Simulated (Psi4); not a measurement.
# C3H5N (isocyanoethane) at M06-L/cc-pVDZ, part 2 of 2

Psi4 1.11. Earlier steps stand in the parts before.

**3. The doublet cation**

File run.py:

```python
import numpy as np
from ase.calculators.psi4 import Psi4
from ase import Atoms

atoms = Atoms(['C', 'N', 'C', 'C', 'H', 'H', 'H', 'H', 'H'], positions=[
    [1.232650, 0.046730, -2.266050],
    [0.858980, 0.253530, -1.182610],
    [0.382160, 0.480090, 0.131970],
    [-0.724640, -0.489270, 0.504440],
    [1.227830, 0.386240, 0.818170],
    [0.029280, 1.513070, 0.189220],
    [-0.368360, -1.519080, 0.457970],
    [-1.572560, -0.386940, -0.173920],
    [-1.065320, -0.284360, 1.520790],
])
calc = Psi4(atoms=atoms, method='m06-l', basis='cc-pVDZ', memory='2200MB', num_threads=1, charge=1, multiplicity=2, label='psi4-calc', reference='uks')
calc.psi4.set_options({'puream': True, 'e_convergence': 1e-09, 'd_convergence': 1e-08, 'scf_type': 'pk', 'dft_radial_points': 99, 'dft_spherical_points': 590, 'maxiter': 100})
atoms.calc = calc

forces = atoms.get_forces()
print(f'energy: {atoms.get_potential_energy():.6f} eV')
print('forces / eV A^-1')
print(np.round(forces, 5))
```

Started as:

```console
$ python run.py
```

psi4-calc.dat:

```text
gradient() will perform analytic gradient computation.

   => Loading Basis Set <=

    Name: CC-PVDZ
    Role: ORBITAL
    Keyword: BASIS

         ---------------------------------------------------------
                                   SCF
                              UKS Reference
                        1 Threads,   2098 MiB Core
         ---------------------------------------------------------

  ==> Geometry <==

    Molecular point group: c1
    Full point group: C1

    Geometry (in Angstrom), charge = 1, multiplicity = 2:

       Center              X                  Y                   Z               Mass
    ------------   -----------------  -----------------  -----------------  -----------------
         C            0.852076842909    -0.020626533286    -1.661393571614    12.000000000000
         N            0.478406842909     0.186173466714    -0.577953571614    14.003074004430
         C            0.001586842909     0.412733466714     0.736626428386    12.000000000000
         C           -1.105213157091    -0.556626533286     1.109096428386    12.000000000000
         H            0.847256842909     0.318883466714     1.422826428386     1.007825032230
         H           -0.351293157091     1.445713466714     0.793876428386     1.007825032230
         H           -0.748933157091    -1.586436533286     1.062626428386     1.007825032230
         H           -1.953133157091    -0.454296533286     0.430736428386     1.007825032230
         H           -1.445893157091    -0.351716533286     2.125446428386     1.007825032230

  Running in c1 symmetry.

  Rotational constants: A =      0.94292  B =      0.17174  C =      0.15359 [cm^-1]
  Rotational constants: A =  28268.01195  B =   5148.54726  C =   4604.57192 [MHz]
  Nuclear repulsion =  105.715644660212362

  Charge       = 1
  Multiplicity = 2
  Electrons    = 29
  Nalpha       = 15
  Nbeta        = 14

  ==> Algorithm <==

  SCF Algorithm Type is PK.
  DIIS enabled.
  MOM disabled.
  Fractional occupation disabled.
  Guess Type is SAD.
  Energy threshold   = 1.00e-09
  Density threshold  = 1.00e-08
  Integral threshold = 1.00e-12

  ==> Primary Basis <==

  Basis Set: CC-PVDZ
    Blend: CC-PVDZ
    Number of shells: 39
    Number of basis functions: 81
    Number of Cartesian functions: 85
    Spherical Harmonics?: true
    Max angular momentum: 2

  ==> DFT Potential <==

   => LibXC <=

    Version 7.1.2

   => Composite Functional: M06-L <=

    M06-L Meta-GGA XC Functional

    Deriv               =              1
    GGA                 =           TRUE
    Meta                =           TRUE

    Exchange Hybrid     =          FALSE
    MP2 Hybrid          =          FALSE

   => Exchange Functionals <=

    1.0000   XC_MGGA_X_M06_L

   => Correlation Functionals <=

    1.0000   XC_MGGA_C_M06_L

   => LibXC Density Thresholds  <==

    XC_MGGA_C_M06_L:  1.00E-12
    XC_MGGA_X_M06_L:  1.00E-15

   => Molecular Quadrature <=

    Radial Scheme          =       TREUTLER
    Pruning Scheme         =           NONE
    Nuclear Scheme         =       TREUTLER

    Blocking Scheme        =         OCTREE
    BS radius alpha        =              1
    Pruning alpha          =              1
    Radial Points          =             99
    Spherical Points       =            590
    Total Points           =         495043
    Total Blocks           =           3525
    Max Points             =            256
    Max Functions          =             81
    Weights Tolerance      =       1.00E-15

  ==> Integral Setup <==

  Using in-core PK algorithm.
   Calculation information:
      Number of atoms:                   9
      Number of AO shells:              39
      Number of primitives:            113
      Number of atomic orbitals:        85
      Number of basis functions:        81

      Integral cutoff                 1.00e-12
      Number of threads:                 1

  Performing in-core PK
  Using 11032362 doubles for integral storage.
  We computed 303217 shell quartets total.
  Whereas there are 304590 unique shell quartets.

  ==> DiskJK: Disk-Based J/K Matrices <==

    J tasked:                  Yes
    K tasked:                   No
    wK tasked:                  No
    Memory [MiB]:              328
    Schwarz Cutoff:          1E-12

  Cached 33.3% of DFT collocation blocks in 0.896 [GiB].

  Minimum eigenvalue in the overlap matrix is 4.7665526870E-03.
  Reciprocal condition number of the overlap matrix is 8.5981670120E-04.
    Using symmetric orthogonalization.

  ==> Pre-Iterations <==

  SCF Guess: Superposition of Atomic Densities via on-the-fly atomic UHF (no occupation information).

   -------------------------
    Irrep   Nso     Nmo
   -------------------------
     A         81      81
   -------------------------
    Total      81      81
   -------------------------

  ==> Iterations <==

                        Total Energy        Delta E     RMS |[F,P]|

   @UKS iter SAD:  -171.36664254836475   -1.71367e+02   0.00000e+00
   @UKS iter   1:  -171.33515509755443    3.14875e-02   8.92064e-03 DIIS/ADIIS
   @UKS iter   2:  -169.17200141274066    2.16315e+00   2.47196e-02 DIIS/ADIIS
   @UKS iter   3:  -171.45336742233962   -2.28137e+00   5.68248e-03 DIIS/ADIIS
   @UKS iter   4:  -171.53893413579360   -8.55667e-02   3.82398e-03 DIIS/ADIIS
   @UKS iter   5:  -171.49942810809856    3.95060e-02   4.03893e-03 DIIS/ADIIS
   @UKS iter   6:  -171.49501139162390    4.41672e-03   5.24073e-03 DIIS/ADIIS
   @UKS iter   7:  -171.55663506546946   -6.16237e-02   3.77000e-03 DIIS/ADIIS
   @UKS iter   8:  -171.57472080261610   -1.80857e-02   3.14068e-03 DIIS/ADIIS
   @UKS iter   9:  -171.52364493486181    5.10759e-02   3.38786e-03 DIIS/ADIIS
   @UKS iter  10:  -171.60226978252305   -7.86248e-02   2.00070e-03 DIIS/ADIIS
   @UKS iter  11:  -171.48088048513398    1.21389e-01   4.33336e-03 DIIS/ADIIS
   @UKS iter  12:  -171.46992466029698    1.09558e-02   4.60592e-03 DIIS/ADIIS
   @UKS iter  13:  -171.46203749079484    7.88717e-03   4.76815e-03 DIIS/ADIIS
   @UKS iter  14:  -171.45096484449604    1.10726e-02   4.94853e-03 DIIS/ADIIS
   @UKS iter  15:  -171.45523570768140   -4.27086e-03   4.85987e-03 DIIS/ADIIS
   @UKS iter  16:  -171.45753227213220   -2.29656e-03   4.82623e-03 DIIS/ADIIS
   @UKS iter  17:  -171.44549633647097    1.20359e-02   5.11308e-03 DIIS/ADIIS
   @UKS iter  18:  -171.61140845004934   -1.65912e-01   1.29553e-03 DIIS/ADIIS
   @UKS iter  19:  -171.61579026131210   -4.38181e-03   8.93910e-04 DIIS/ADIIS
   @UKS iter  20:  -171.61703708561615   -1.24682e-03   8.02010e-04 DIIS/ADIIS
   @UKS iter  21:  -171.61994367045961   -2.90658e-03   3.72691e-04 DIIS/ADIIS
   @UKS iter  22:  -171.62041266771297   -4.68997e-04   2.37282e-04 DIIS/ADIIS
   @UKS iter  23:  -171.62064879207216   -2.36124e-04   9.88769e-05 DIIS
   @UKS iter  24:  -171.62069095923519   -4.21672e-05   4.23093e-05 DIIS
   @UKS iter  25:  -171.62069981544585   -8.85621e-06   1.62244e-05 DIIS
   @UKS iter  26:  -171.62070136777453   -1.55233e-06   8.38020e-06 DIIS
   @UKS iter  27:  -171.62070202385368   -6.56079e-07   2.76192e-06 DIIS
   @UKS iter  28:  -171.62070231820354   -2.94350e-07   2.26630e-06 DIIS
   @UKS iter  29:  -171.62070249875092   -1.80547e-07   1.18672e-06 DIIS
   @UKS iter  30:  -171.62070255883125   -6.00803e-08   1.09000e-06 DIIS
   @UKS iter  31:  -171.62070256988881   -1.10576e-08   4.75454e-07 DIIS
   @UKS iter  32:  -171.62070257370738   -3.81857e-09   3.12256e-07 DIIS
   @UKS iter  33:  -171.62070257689237   -3.18499e-09   1.85659e-07 DIIS
   @UKS iter  34:  -171.62070257856124   -1.66887e-09   8.13189e-08 DIIS
   @UKS iter  35:  -171.62070257864792   -8.66862e-11   5.46338e-08 DIIS
   @UKS iter  36:  -171.62070257867086   -2.29363e-11   2.00542e-08 DIIS
   @UKS iter  37:  -171.62070257867643   -5.57066e-12   1.46267e-08 DIIS
   @UKS iter  38:  -171.62070257867876   -2.33058e-12   5.28727e-09 DIIS
  Energy and wave function converged.

  ==> Post-Iterations <==

   Electrons on quadrature grid:
      Nalpha   =   14.9999989118 ; deviation = -1.088e-06
      Nbeta    =   13.9999989017 ; deviation = -1.098e-06
      Ntotal   =   28.9999978135 ; deviation = -2.186e-06

   @Spin Contamination Metric:   3.807494911E-02
   @S^2 Expected:                7.500000000E-01
   @S^2 Observed:                7.880749491E-01
   @S   Expected:                5.000000000E-01
   @S   Observed:                5.000000000E-01

    Orbital Energies [Eh]
    ---------------------

    Alpha Occupied:

       1A    -14.548201     2A    -10.479902     3A    -10.350360
       4A    -10.257843     5A     -1.221259     6A     -1.010674
       7A     -0.863247     8A     -0.744518     9A     -0.691765
      10A     -0.684958    11A     -0.659988    12A     -0.602642
      13A     -0.566568    14A     -0.549477    15A     -0.526636

    Alpha Virtual:

      16A     -0.314604    17A     -0.314137    18A     -0.113002
      19A     -0.088758    20A     -0.077761    21A     -0.054375
      22A     -0.032788    23A     -0.021911    24A      0.002294
      25A      0.067232    26A      0.169904    27A      0.185584
      28A      0.195065    29A      0.245911    30A      0.246158
      31A      0.272180    32A      0.305586    33A      0.360386
      34A      0.380366    35A      0.400576    36A      0.402593
      37A      0.450598    38A      0.460981    39A      0.471808
      40A      0.560777    41A      0.587773    42A      0.594676
      43A      0.732150    44A      0.738118    45A      0.788973
      46A      0.800657    47A      0.801024    48A      0.952770
      49A      0.963015    50A      1.047125    51A      1.087913
      52A      1.143548    53A      1.213551    54A      1.215023
      55A      1.235665    56A      1.306261    57A      1.354079
      58A      1.403802    59A      1.421869    60A      1.433234
      61A      1.440195    62A      1.491613    63A      1.514449
      64A      1.567708    65A      1.613971    66A      1.710341
      67A      1.730602    68A      1.740267    69A      1.756602
      70A      1.880979    71A      1.986061    72A      2.030244
      73A      2.084383    74A      2.187159    75A      2.254039
      76A      2.274552    77A      2.332630    78A      2.351924
      79A      2.500940    80A      2.514177    81A      2.934372

    Beta Occupied:

       1A    -14.549779     2A    -10.458569     3A    -10.349887
       4A    -10.257832     5A     -1.221519     6A     -1.002467
       7A     -0.859873     8A     -0.736982     9A     -0.691898
      10A     -0.659353    11A     -0.593021    12A     -0.558918
      13A     -0.549077    14A     -0.524037

    Beta Virtual:

      15A     -0.501787    16A     -0.276129    17A     -0.276014
      18A     -0.112922    19A     -0.089147    20A     -0.077288
      21A     -0.054168    22A     -0.031387    23A     -0.021513
      24A     -0.002835    25A      0.031187    26A      0.169719
      27A      0.188470    28A      0.200281    29A      0.247972
      30A      0.251923    31A      0.312881    32A      0.334384
      33A      0.362972    34A      0.389284    35A      0.403494
      36A      0.408282    37A      0.457036    38A      0.461470
      39A      0.472914    40A      0.570784    41A      0.585824
      42A      0.593711    43A      0.742062    44A      0.746020
      45A      0.789175    46A      0.844299    47A      0.847245
      48A      0.962548    49A      0.965214    50A      1.035651
      51A      1.104911    52A      1.138320    53A      1.217979
      54A      1.221554    55A      1.237949    56A      1.307660
      57A      1.356151    58A      1.404080    59A      1.421774
      60A      1.431530    61A      1.439246    62A      1.493034
      63A      1.514455    64A      1.562764    65A      1.608801
      66A      1.709206    67A      1.718432    68A      1.729816
      69A      1.756235    70A      1.881392    71A      1.984644
      72A      2.029664    73A      2.083995    74A      2.185079
      75A      2.253616    76A      2.277161    77A      2.334079
      78A      2.348694    79A      2.500068    80A      2.512461
      81A      2.921262

    Final Occupation by Irrep:
              A
    DOCC [    14 ]
    SOCC [     1 ]
    NA   [    15 ]
    NB   [    14 ]

  @UKS Final Energy:  -171.62070257867876

   => Energetics <=

    Nuclear Repulsion Energy =            105.7156446602123623
    One-Electron Energy =                -431.7489706991294725
    Two-Electron Energy =                 179.0799569714540951
    DFT Exchange-Correlation Energy =     -24.6673335112157588
    Empirical Dispersion Energy =           0.0000000000000000
    VV10 Nonlocal Energy =                  0.0000000000000000
    Total Energy =                       -171.6207025786787597

  UHF NO Occupations:
  HONO-2 :   13  A 1.9909042
  HONO-1 :   14  A 1.9907565
  HONO-0 :   15  A 1.0000000
  LUNO+0 :   16  A 0.0092435
  LUNO+1 :   17  A 0.0090958
  LUNO+2 :   18  A 0.0006364
  LUNO+3 :   19  A 0.0001156

Computation Completed

Properties will be evaluated at   0.000000,   0.000000,   0.000000 [a0]

Properties computed using the SCF density matrix

 Multipole Moments:

 ------------------------------------------------------------------------------------
     Multipole            Electronic (a.u.)      Nuclear  (a.u.)        Total (a.u.)
 ------------------------------------------------------------------------------------

 L = 1.  Multiply by 2.5417464519 to convert [e a0] to [Debye]
 Dipole X            :          3.8256977           -3.4250241            0.4006735
 Dipole Y            :          0.7407397           -0.5891335            0.1516063
 Dipole Z            :         -5.9641909            5.4722932           -0.4918977
 Magnitude           :                                                    0.6522937

 ------------------------------------------------------------------------------------

	total time  =        332 seconds =       5.53 minutes

         ------------------------------------------------------------
                                   SCF GRAD
         ------------------------------------------------------------

  ==> Geometry <==

    Molecular point group: c1
    Full point group: C1

    Geometry (in Angstrom), charge = 1, multiplicity = 2:

       Center              X                  Y                   Z               Mass
    ------------   -----------------  -----------------  -----------------  -----------------
         C            0.852076842909    -0.020626533286    -1.661393571614    12.000000000000
         N            0.478406842909     0.186173466714    -0.577953571614    14.003074004430
         C            0.001586842909     0.412733466714     0.736626428386    12.000000000000
         C           -1.105213157091    -0.556626533286     1.109096428386    12.000000000000
         H            0.847256842909     0.318883466714     1.422826428386     1.007825032230
         H           -0.351293157091     1.445713466714     0.793876428386     1.007825032230
         H           -0.748933157091    -1.586436533286     1.062626428386     1.007825032230
         H           -1.953133157091    -0.454296533286     0.430736428386     1.007825032230
         H           -1.445893157091    -0.351716533286     2.125446428386     1.007825032230

  Nuclear repulsion =  105.715644660212362

  ==> Basis Set <==

  Basis Set: CC-PVDZ
    Blend: CC-PVDZ
    Number of shells: 39
    Number of basis functions: 81
    Number of Cartesian functions: 85
    Spherical Harmonics?: true
    Max angular momentum: 2

  ==> DirectJKGrad: Integral-Direct SCF Gradients <==

    Gradient:                    1
    J tasked:                  Yes
    K tasked:                   No
    wK tasked:                  No
    Integrals threads:           1
    Schwarz Cutoff:          1E-12

  ==> DFT Potential <==

   => LibXC <=

    Version 7.1.2

   => Composite Functional: M06-L <=

    M06-L Meta-GGA XC Functional

    Deriv               =              1
    GGA                 =           TRUE
    Meta                =           TRUE

    Exchange Hybrid     =          FALSE
    MP2 Hybrid          =          FALSE

   => Exchange Functionals <=

    1.0000   XC_MGGA_X_M06_L

   => Correlation Functionals <=

    1.0000   XC_MGGA_C_M06_L

   => LibXC Density Thresholds  <==

    XC_MGGA_C_M06_L:  1.00E-12
    XC_MGGA_X_M06_L:  1.00E-15

   => Molecular Quadrature <=

    Radial Scheme          =       TREUTLER
    Pruning Scheme         =           NONE
    Nuclear Scheme         =       TREUTLER

    Blocking Scheme        =         OCTREE
    BS radius alpha        =              1
    Pruning alpha          =              1
    Radial Points          =             99
    Spherical Points       =            590
    Total Points           =         495043
    Total Blocks           =           3525
    Max Points             =            256
    Max Functions          =             81
    Weights Tolerance      =       1.00E-15

  -Total Gradient:
     Atom            X                  Y                   Z
    ------   -----------------  -----------------  -----------------
       1        0.008365369508    -0.004888385719    -0.024712364651
       2       -0.013095684250     0.004880744904     0.033692065854
       3        0.015030830427     0.003102896076    -0.023040327128
       4       -0.003765014118     0.003193434040     0.012878258738
       5       -0.008161293852    -0.000024674074     0.001939257741
       6       -0.001566478155    -0.006216437942     0.005392616720
       7       -0.000791089295     0.004048261906    -0.002346860033
       8        0.004612816272    -0.001028177846     0.000482736401
       9       -0.000618930499    -0.003055503739    -0.004283327150

	total time  =         16 seconds =       0.27 minutes
```

Standard output:

```text
energy: -4670.037188 eV
forces / eV A^-1
[[-4.30160e-01  2.51370e-01  1.27076e+00]
 [ 6.73410e-01 -2.50980e-01 -1.73252e+00]
 [-7.72920e-01 -1.59560e-01  1.18478e+00]
 [ 1.93600e-01 -1.64210e-01 -6.62230e-01]
 [ 4.19670e-01  1.27000e-03 -9.97200e-02]
 [ 8.05500e-02  3.19660e-01 -2.77300e-01]
 [ 4.06800e-02 -2.08170e-01  1.20680e-01]
 [-2.37200e-01  5.28700e-02 -2.48200e-02]
 [ 3.18300e-02  1.57120e-01  2.20260e-01]]
```

Wall time 5.8 min (1 thread of AMD EPYC 7R43 (Zen 3), shared host); peak memory 1.3 GiB.

**4. Summary of results**

This closing draws on all 2 parts.

Level: M06-L/cc-pVDZ.

| quantity | value |
| --- | --- |
| singlet C3H5N: total energy | -172.01795 Eh |
| singlet C3H5N: dipole moment | 3.97 D |
| singlet C3H5N: HOMO energy | -7.11 eV |
| singlet C3H5N: LUMO energy | 0.24 eV |
| singlet C3H5N: HOMO–LUMO gap | 7.35 eV |
| singlet C3H5N: largest force on an atom | 2.160 eV/Å |
| doublet cation: total energy | -171.62070 Eh |
| doublet cation: HOMO energy (highest over α and β) | -14.26 eV |
| doublet cation: LUMO energy (lowest over α and β) | -13.65 eV |
| doublet cation: ⟨S²⟩ | 0.788 |
| doublet cation: largest force on an atom | 1.876 eV/Å |
| vertical ionisation energy (to the doublet cation) | 10.810 eV |

Removing an electron at fixed nuclei costs 10.81 eV (1043 kJ/mol). The largest force (singlet C3H5N) is 2.16 eV/Å: the shape isn't a stationary point for this species at this level. The negative HOMO energy of the first species, 7.11 eV, lies 3.70 eV below that difference.
